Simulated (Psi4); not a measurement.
# C6H12 (3-methyl-1-pentene): B3LYP/6-31G(d) (spherical functions)

What is the vertical singlet–triplet gap of C6H12 (3-methyl-1-pentene) at B3LYP/6-31G* (spherical functions)? 

The calculation is run with Psi4 1.11.

**1. Starting point**

The species is C6H12 (18 atoms), meant as a singlet with charge 0. SMILES: `C=CC(C)CC`. The shape is that of a PBE0-D4/def2-TZVP optimisation. This is one conformer, not always the lowest.

Some bond lengths: C1–C2 1.325 Å, C2–C3 1.495 Å, C3–C4 1.526 Å, C3–C5 1.531 Å, C5–C6 1.518 Å, C1–H7 1.086 Å, C1–H8 1.084 Å, C2–H9 1.091 Å, C3–H10 1.098 Å, C4–H11 1.092 Å, C4–H12 1.094 Å, C4–H13 1.093 Å, C5–H14 1.096 Å, C5–H15 1.097 Å, C6–H16 1.094 Å, C6–H17 1.092 Å. Some angles: C1–C2–C3 125.7°, C2–C3–C4 110.3°, C2–C3–C5 111.2°, C4–C3–C5 110.6°, C3–C5–C6 113.9°, C1–C2–H9 119.0°, C3–C2–H9 115.3°, C2–C1–H7 121.3°, C2–C1–H8 121.7°, C2–C3–H10 108.0°.

**2. The energy at B3LYP/6-31G(d) (spherical functions)**

Input file c6h12_ase.py:

```python
import numpy as np
from ase.calculators.psi4 import Psi4
from ase import Atoms

mol = Atoms(['C', 'C', 'C', 'C', 'C', 'C', 'H', 'H', 'H', 'H', 'H', 'H', 'H', 'H', 'H', 'H', 'H', 'H'], positions=[
    [-1.315800, 1.817470, -0.694280],
    [-0.840960, 0.980370, 0.216650],
    [-0.391010, -0.422800, -0.038270],
    [-1.240690, -1.404020, 0.763640],
    [1.092980, -0.596620, 0.296430],
    [2.020100, 0.230750, -0.575050],
    [-1.407880, 1.524930, -1.736020],
    [-1.631100, 2.821870, -0.435860],
    [-0.763320, 1.313470, 1.252510],
    [-0.526320, -0.633760, -1.106880],
    [-2.298220, -1.313410, 0.507490],
    [-1.139200, -1.216750, 1.837070],
    [-0.927980, -2.434320, 0.574710],
    [1.345170, -1.658490, 0.200800],
    [1.246470, -0.342550, 1.352600],
    [1.905100, -0.034220, -1.630080],
    [3.066080, 0.070280, -0.304280],
    [1.806590, 1.297830, -0.481200],
])
calc = Psi4(atoms=mol, method='b3lyp', basis='6-31G*', memory='2200MB', num_threads=1, charge=0, multiplicity=1, label='psi4-calc', reference='rks')
calc.psi4.set_options({'puream': True, 'e_convergence': 1e-09, 'd_convergence': 1e-08, 'scf_type': 'pk', 'dft_radial_points': 99, 'dft_spherical_points': 590})
mol.calc = calc

print(f'energy: {mol.get_potential_energy():.6f} eV')
```

The run is started by

```console
$ python c6h12_ase.py
```

psi4-calc.dat:

```text
=> Loading Basis Set <=

    Name: 6-31G*
    Role: ORBITAL
    Keyword: BASIS

         ---------------------------------------------------------
                                   SCF
                              RKS Reference
                        1 Threads,   2098 MiB Core
         ---------------------------------------------------------

  ==> Geometry <==

    Molecular point group: c1
    Full point group: C1

    Geometry (in Angstrom), charge = 0, multiplicity = 1:

       Center              X                  Y                   Z               Mass
    ------------   -----------------  -----------------  -----------------  -----------------
         C           -1.227519101893     1.738368603990    -0.690243339577    12.000000000000
         C           -0.752679101893     0.901268603990     0.220686660423    12.000000000000
         C           -0.302729101893    -0.501901396010    -0.034233339577    12.000000000000
         C           -1.152409101893    -1.483121396010     0.767676660423    12.000000000000
         C            1.181260898107    -0.675721396010     0.300466660423    12.000000000000
         C            2.108380898107     0.151648603990    -0.571013339577    12.000000000000
         H           -1.319599101893     1.445828603990    -1.731983339577     1.007825032230
         H           -1.542819101893     2.742768603990    -0.431823339577     1.007825032230
         H           -0.675039101893     1.234368603990     1.256546660423     1.007825032230
         H           -0.438039101893    -0.712861396010    -1.102843339577     1.007825032230
         H           -2.209939101893    -1.392511396010     0.511526660423     1.007825032230
         H           -1.050919101893    -1.295851396010     1.841106660423     1.007825032230
         H           -0.839699101893    -2.513421396010     0.578746660423     1.007825032230
         H            1.433450898107    -1.737591396010     0.204836660423     1.007825032230
         H            1.334750898107    -0.421651396010     1.356636660423     1.007825032230
         H            1.993380898107    -0.113321396010    -1.626043339577     1.007825032230
         H            3.154360898107    -0.008821396010    -0.300243339577     1.007825032230
         H            1.894870898107     1.218728603990    -0.477163339577     1.007825032230

  Running in c1 symmetry.

  Rotational constants: A =      0.12627  B =      0.10075  C =      0.06214 [cm^-1]
  Rotational constants: A =   3785.49075  B =   3020.30269  C =   1863.00571 [MHz]
  Nuclear repulsion =  240.732335632275181

  Charge       = 0
  Multiplicity = 1
  Electrons    = 48
  Nalpha       = 24
  Nbeta        = 24

  ==> Algorithm <==

  SCF Algorithm Type is PK.
  DIIS enabled.
  MOM disabled.
  Fractional occupation disabled.
  Guess Type is SAD.
  Energy threshold   = 1.00e-09
  Density threshold  = 1.00e-08
  Integral threshold = 1.00e-12

  ==> Primary Basis <==

  Basis Set: 6-31G*
    Blend: 6-31G*
    Number of shells: 60
    Number of basis functions: 108
    Number of Cartesian functions: 114
    Spherical Harmonics?: true
    Max angular momentum: 2

  ==> DFT Potential <==

   => LibXC <=

    Version 7.1.2

   => Composite Functional: B3LYP <=

    B3LYP Hyb-GGA Exchange-Correlation Functional

    Deriv               =              1
    GGA                 =           TRUE
    Meta                =          FALSE

    Exchange Hybrid     =           TRUE
    MP2 Hybrid          =          FALSE

   => Exchange Functionals <=

    0.0800   Slater exchange
    0.7200         Becke 88

   => Exact (HF) Exchange <=

    0.2000               HF

   => Correlation Functionals <=

    0.1900   Vosko, Wilk & Nusair (VWN5_RPA)
    0.8100   Lee, Yang & Parr

   => LibXC Density Thresholds  <==

    XC_HYB_GGA_XC_B3LYP:  1.00E-15

   => Molecular Quadrature <=

    Radial Scheme          =       TREUTLER
    Pruning Scheme         =           NONE
    Nuclear Scheme         =       TREUTLER

    Blocking Scheme        =         OCTREE
    BS radius alpha        =              1
    Pruning alpha          =              1
    Radial Points          =             99
    Spherical Points       =            590
    Total Points           =         970503
    Total Blocks           =           6572
    Max Points             =            256
    Max Functions          =            106
    Weights Tolerance      =       1.00E-15

  ==> Integral Setup <==

  Using in-core PK algorithm.
   Calculation information:
      Number of atoms:                  18
      Number of AO shells:              60
      Number of primitives:            138
      Number of atomic orbitals:       114
      Number of basis functions:       108

      Integral cutoff                 1.00e-12
      Number of threads:                 1

  Performing in-core PK
  Using 34650882 doubles for integral storage.
  We computed 1512346 shell quartets total.
  Whereas there are 1675365 unique shell quartets.

  ==> DiskJK: Disk-Based J/K Matrices <==

    J tasked:                  Yes
    K tasked:                  Yes
    wK tasked:                  No
    Memory [MiB]:             1037
    Schwarz Cutoff:          1E-12

  Cached 20.0% of DFT collocation blocks in 0.476 [GiB].

  Minimum eigenvalue in the overlap matrix is 3.8768097928E-03.
  Reciprocal condition number of the overlap matrix is 6.8147608669E-04.
    Using symmetric orthogonalization.

  ==> Pre-Iterations <==

  SCF Guess: Superposition of Atomic Densities via on-the-fly atomic UHF (no occupation information).

   -------------------------
    Irrep   Nso     Nmo
   -------------------------
     A        108     108
   -------------------------
    Total     108     108
   -------------------------

  ==> Iterations <==

                        Total Energy        Delta E     RMS |[F,P]|

   @RKS iter SAD:  -234.98694653115106   -2.34987e+02   0.00000e+00
   @RKS iter   1:  -235.32430946757063   -3.37363e-01   8.88196e-03 ADIIS/DIIS
   @RKS iter   2:  -235.14957922357061    1.74730e-01   1.01942e-02 ADIIS/DIIS
   @RKS iter   3:  -235.83427794259848   -6.84699e-01   1.23551e-03 ADIIS/DIIS
   @RKS iter   4:  -235.84110213841348   -6.82420e-03   6.67389e-04 ADIIS/DIIS
   @RKS iter   5:  -235.84372597869381   -2.62384e-03   1.22563e-04 ADIIS/DIIS
   @RKS iter   6:  -235.84380661349763   -8.06348e-05   3.33759e-05 DIIS
   @RKS iter   7:  -235.84381305009703   -6.43660e-06   3.78202e-06 DIIS
   @RKS iter   8:  -235.84381313383653   -8.37395e-08   1.13229e-06 DIIS
   @RKS iter   9:  -235.84381314080446   -6.96792e-09   3.40227e-07 DIIS
   @RKS iter  10:  -235.84381314145608   -6.51625e-10   4.07933e-08 DIIS
   @RKS iter  11:  -235.84381314146540   -9.32232e-12   1.10458e-08 DIIS
   @RKS iter  12:  -235.84381314146606   -6.53699e-13   3.53243e-09 DIIS
  Energy and wave function converged.

  ==> Post-Iterations <==

   Electrons on quadrature grid:
      Ntotal   =   48.0000092567 ; deviation = 9.257e-06

    Orbital Energies [Eh]
    ---------------------

    Doubly Occupied:

       1A    -10.178597     2A    -10.174428     3A    -10.169317
       4A    -10.164803     5A    -10.163016     6A    -10.158087
       7A     -0.818519     8A     -0.746401     9A     -0.717738
      10A     -0.630294    11A     -0.589715    12A     -0.547355
      13A     -0.459937    14A     -0.451615    15A     -0.428179
      16A     -0.413600    17A     -0.409129    18A     -0.376902
      19A     -0.365463    20A     -0.343059    21A     -0.331759
      22A     -0.321393    23A     -0.316608    24A     -0.250716

    Virtual:

      25A      0.027673    26A      0.100004    27A      0.111805
      28A      0.131613    29A      0.134217    30A      0.158732
      31A      0.169791    32A      0.175508    33A      0.185999
      34A      0.186894    35A      0.195226    36A      0.205368
      37A      0.212924    38A      0.248254    39A      0.257663
      40A      0.263269    41A      0.316009    42A      0.376491
      43A      0.486785    44A      0.498619    45A      0.516235
      46A      0.543289    47A      0.549045    48A      0.567797
      49A      0.611319    50A      0.640229    51A      0.641561
      52A      0.662483    53A      0.690206    54A      0.704399
      55A      0.750397    56A      0.763875    57A      0.822934
      58A      0.825421    59A      0.852759    60A      0.859455
      61A      0.872881    62A      0.892657    63A      0.912408
      64A      0.917199    65A      0.932477    66A      0.947843
      67A      0.956576    68A      0.967046    69A      0.985418
      70A      1.004239    71A      1.012417    72A      1.013839
      73A      1.125029    74A      1.216055    75A      1.334906
      76A      1.347263    77A      1.413582    78A      1.486379
      79A      1.579651    80A      1.584800    81A      1.636334
      82A      1.673267    83A      1.705574    84A      1.791096
      85A      1.852104    86A      1.888303    87A      1.912532
      88A      1.948215    89A      1.978059    90A      2.013794
      91A      2.028261    92A      2.039049    93A      2.140312
      94A      2.167012    95A      2.198938    96A      2.245904
      97A      2.274830    98A      2.320201    99A      2.350863
     100A      2.354192   101A      2.401705   102A      2.514451
     103A      2.550567   104A      2.598320   105A      2.709788
     106A      2.773554   107A      2.823924   108A      2.923757

    Final Occupation by Irrep:
              A
    DOCC [    24 ]
    NA   [    24 ]
    NB   [    24 ]

  @RKS Final Energy:  -235.84381314146606

   => Energetics <=

    Nuclear Repulsion Energy =            240.7323356322751806
    One-Electron Energy =                -792.5049262581060248
    Two-Electron Energy =                 345.9615437748991553
    DFT Exchange-Correlation Energy =     -30.0327662905343828
    Empirical Dispersion Energy =           0.0000000000000000
    VV10 Nonlocal Energy =                  0.0000000000000000
    Total Energy =                       -235.8438131414660575

Computation Completed

Properties will be evaluated at   0.000000,   0.000000,   0.000000 [a0]

Properties computed using the SCF density matrix

 Multipole Moments:

 ------------------------------------------------------------------------------------
     Multipole            Electronic (a.u.)      Nuclear  (a.u.)        Total (a.u.)
 ------------------------------------------------------------------------------------

 L = 1.  Multiply by 2.5417464519 to convert [e a0] to [Debye]
 Dipole X            :         -1.5961705            1.6262853            0.0301148
 Dipole Y            :          1.3635277           -1.4571433           -0.0936155
 Dipole Z            :         -0.0239960            0.0743413            0.0503453
 Magnitude           :                                                    0.1104781

 ------------------------------------------------------------------------------------

	total time  =         51 seconds =       0.85 minutes
```

The script printed:

```text
energy: -6417.637041 eV
```

Wall time 53 s (1 thread of AMD EPYC 7R32 (Zen 2), shared host); peak memory 1.1 GiB.

[end of part 1 of 2]
